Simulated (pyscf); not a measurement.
Thermochemistry of product channels of O=W(=O)=O (SMILES [O]=[W](=[O])=[O]) + S=S (SMILES S=S) [triplet] on the triplet surface, in kcal/mol, from ωB97M-D3(BJ)/def2-TZVP energies (ideal gas, 1 atm, RRHO with modes under 100 cm⁻¹ raised to 100, one conformer, R ln 2 for chiral ones without a mode under 150 cm⁻¹). Structures and frequencies: ωB97X-D3(BJ)/def2-SVP in PySCF.

```
products                                                                   ΔE  ΔH(298 K)  ΔG(298 K)  ΔG(600 K)
-----------------------------------------------------------------  ----------  ---------  ---------  ---------
O=W(=O)=S (SMILES [O]=[W](=[O])=[S]) + O=S (SMILES O=S) [triplet]       +17.3      +17.2      +16.1      +15.0
O₃SW (SMILES [O]=[W]1(=[O])[O][S]1) + S (SMILES [S]) [triplet]          +34.5      +34.6      +35.8      +36.6
```

These are energies of the channels, which say nothing of barriers. Left out: orbital degeneracy and the spin-orbit lowering of S. Elements past Kr carry the def2 core potentials, without spin-orbit coupling.
